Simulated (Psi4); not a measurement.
# CHNS (isothiocyanic acid) at SVWN5/def2-TZVP

What is the energy change on altering one bond length of CHNS (isothiocyanic acid) at SVWN5/def2-TZVP? 

The calculation is run with Psi4 1.11.

**1. Starting point**

The species is CHNS (4 atoms), meant as a singlet with charge 0. As SMILES, `N=C=S`. The shape is that of a PBE0-D4/def2-TZVP optimisation.

Bond lengths: N1–C2 1.197 Å, C2–S3 1.563 Å, N1–H4 1.004 Å. Angles: N1–C2–S3 174.4°, C2–N1–H4 132.5°.

**2. Energy and forces at SVWN5/def2-TZVP**

Contents of input.dat:

```
memory 2200 mb

molecule geom {
  0 1
  N     -0.250070     0.634650    -0.475270
  C      0.306250    -0.206190     0.170680
  S      1.162880    -1.237190     0.975330
  H     -1.219070     0.808720    -0.670740
  units angstrom
  symmetry c1
}

set basis def2-TZVP
set puream true
set e_convergence 1e-09
set d_convergence 1e-08
set scf_type pk
set dft_radial_points 99
set dft_spherical_points 590

e, wfn = gradient("scf", dft_functional={"name": "SVWN5", "x_functionals": {"LDA_X": {}}, "c_functionals": {"LDA_C_VWN": {}}}, return_wfn=True)
oeprop(wfn, "DIPOLE", "LOWDIN_CHARGES", "QUADRUPOLE")
print_variables()
```

Started as:

```sh
psi4 -i input.dat -o output.dat -n 1
```

output.dat, shortened:

```text
[...]
  Running in c1 symmetry.
[...]
  Nuclear repulsion =   80.201261281549932
[...]
  Multiplicity = 1
[...]
  Nalpha       = 15
  Nbeta        = 15
[...]
    Number of basis functions: 105
[...]
   @RKS iter   1:  -489.00248434504778    2.59709e-01   1.05538e-02 DIIS/ADIIS
[...]
   @RKS iter  13:  -489.54077661607960   -1.81899e-12   2.47813e-09 DIIS
[...]
    Orbital Energies [Eh]
    ---------------------
    Doubly Occupied:
       1A    -87.718462     2A    -13.895687     3A     -9.890183
       4A     -7.646829     5A     -5.701923     6A     -5.696722
       7A     -5.694983     8A     -0.875399     9A     -0.723157
      10A     -0.564200    11A     -0.412768    12A     -0.375394
      13A     -0.375074    14A     -0.254749    15A     -0.241264
[...]
  @RKS Final Energy:  -489.54077661607960
   => Energetics <=
    Nuclear Repulsion Energy =             80.2012612815499324
    One-Electron Energy =                -834.7736637649122713
    Two-Electron Energy =                 301.1793166381668811
    DFT Exchange-Correlation Energy =     -36.1476907708841608
    Empirical Dispersion Energy =           0.0000000000000000
    VV10 Nonlocal Energy =                  0.0000000000000000
    Total Energy =                       -489.5407766160795973
[...]
  -Total Gradient:
     Atom            X                  Y                   Z
    ------   -----------------  -----------------  -----------------
       1       -0.002875830129    -0.003884309899     0.002590073871
       2       -0.007192613299     0.007930044628    -0.006232488644
       3        0.001009586112    -0.001090302008     0.000858317910
       4        0.009058629171    -0.002955332038     0.002784007834
[...]
 Multipole Moments:
 ------------------------------------------------------------------------------------
     Multipole            Electronic (a.u.)      Nuclear  (a.u.)        Total (a.u.)
 ------------------------------------------------------------------------------------
 L = 1.  Multiply by 2.5417464519 to convert [e a0] to [Debye]
 Dipole X            :          0.9829703           -1.6999670           -0.7169967
 Dipole Y            :         -1.0653798            1.2503437            0.1849639
 Dipole Z            :          0.8385547           -1.0236483           -0.1850936
 Magnitude           :                                                    0.7632533
 L = 2.  Multiply by 1.3450342976 to convert [e a0^2] to [Debye ang]
 Quadrupole XX       :        -64.6331345           49.8955555          -14.7375790
 Quadrupole XY       :         56.2675799          -58.2902800           -2.0227001
[...]
```

Wall time 14 s (1 thread of INTEL XEON PLATINUM 8581C at 2.10GHz (Emerald Rapids), shared host); peak memory 0.6 GiB.

**3. The distorted shape**

Contents of job.py:

```python
import psi4

psi4.set_memory(2200000000)
psi4.set_num_threads(1)
psi4.core.set_output_file('output.dat', False)

molecule = psi4.geometry("""
N     -0.104708     0.608537    -0.445947
C      0.451612    -0.232303     0.200003
S      1.308242    -1.263303     1.004653
H     -1.219070     0.808720    -0.670740
symmetry c1
no_reorient
no_com
""")

options = {'basis': 'def2-TZVP', 'puream': True, 'e_convergence': 1e-09, 'd_convergence': 1e-08, 'scf_type': 'pk', 'dft_radial_points': 99, 'dft_spherical_points': 590}
psi4.set_options(options)

energy_value = psi4.gradient("scf", dft_functional={"name": "SVWN5", "x_functionals": {"LDA_X": {}}, "c_functionals": {"LDA_C_VWN": {}}}, molecule=molecule)
print('gradient / Eh bohr^-1')
print(energy_value.np.round(6))
```

Started as:

```sh
python job.py
```

output.dat, shortened:

```text
[...]
  Running in c1 symmetry.
[...]
  Nuclear repulsion =   79.537326702886858
[...]
  Multiplicity = 1
[...]
  Nalpha       = 15
  Nbeta        = 15
[...]
    Number of basis functions: 105
[...]
   @RKS iter   1:  -489.02516843667189    2.01307e-01   1.01701e-02 DIIS/ADIIS
[...]
   @RKS iter  13:  -489.52892432731403   -2.33058e-12   3.39744e-09 DIIS
[...]
    Orbital Energies [Eh]
    ---------------------
    Doubly Occupied:
       1A    -87.716764     2A    -13.903941     3A     -9.886517
       4A     -7.645148     5A     -5.700245     6A     -5.695149
       7A     -5.693184     8A     -0.865911     9A     -0.718910
      10A     -0.530596    11A     -0.410444    12A     -0.371938
      13A     -0.371504    14A     -0.252551    15A     -0.238353
[...]
  @RKS Final Energy:  -489.52892432731403
   => Energetics <=
    Nuclear Repulsion Energy =             79.5373267028868582
    One-Electron Energy =                -833.5902005426275991
    Two-Electron Energy =                 300.6176247499238912
    DFT Exchange-Correlation Energy =     -36.0936752374971803
    Empirical Dispersion Energy =           0.0000000000000000
    VV10 Nonlocal Energy =                  0.0000000000000000
    Total Energy =                       -489.5289243273140301
[...]
 Multipole Moments:
 ------------------------------------------------------------------------------------
     Multipole            Electronic (a.u.)      Nuclear  (a.u.)        Total (a.u.)
 ------------------------------------------------------------------------------------
 L = 1.  Multiply by 2.5417464519 to convert [e a0] to [Debye]
 Dipole X            :        -41.8013783           40.9872488           -0.8141295
 Dipole Y            :         31.4638112          -31.2526440            0.2111672
 Dipole Z            :        -25.6884648           25.4774709           -0.2109939
 Magnitude           :                                                    0.8671314
[...]
  -Total Gradient:
     Atom            X                  Y                   Z
    ------   -----------------  -----------------  -----------------
       1        0.077817786943    -0.023941741250     0.022874379984
       2       -0.002348811397     0.008752679409    -0.006474818050
       3       -0.000380995525    -0.000113317791     0.000053968979
       4       -0.075088189387     0.015302542710    -0.016453663525
[...]
```

Standard output:

```text
gradient / Eh bohr^-1
[[ 7.7818e-02 -2.3942e-02  2.2874e-02]
 [-2.3490e-03  8.7530e-03 -6.4750e-03]
 [-3.8100e-04 -1.1300e-04  5.4000e-05]
 [-7.5088e-02  1.5303e-02 -1.6454e-02]]
```

It took 14 s on 1 thread of INTEL XEON PLATINUM 8581C at 2.10GHz (Emerald Rapids), shared host; peak memory 0.6 GiB.

**4. Summary of results**

At SVWN5/def2-TZVP:

| quantity | value |
| --- | --- |
| first shape: total energy | -489.54078 Eh |
| first shape: dipole moment | 1.94 D |
| first shape: HOMO energy | -6.57 eV |
| first shape: LUMO energy | -2.15 eV |
| first shape: HOMO–LUMO gap | 4.41 eV |
| first shape: largest force on an atom | 0.637 eV/Å |
| distorted shape: total energy | -489.52892 Eh |
| distorted shape: dipole moment | 2.20 D |
| distorted shape: HOMO energy | -6.49 eV |
| distorted shape: LUMO energy | -2.45 eV |
| distorted shape: HOMO–LUMO gap | 4.03 eV |
| distorted shape: largest force on an atom | 4.349 eV/Å |
| energy change with the N1–H4 bond stretched from 1.004 to 1.154 Å | 0.323 eV |

With the N1–H4 bond stretched from 1.004 to 1.154 Å the energy rises by 0.32 eV (7.4 kcal/mol). The first shape isn't relaxed at this level, so the change isn't measured from a minimum. The largest force (first shape) is 0.64 eV/Å: the shape isn't a stationary point for this species at this level.
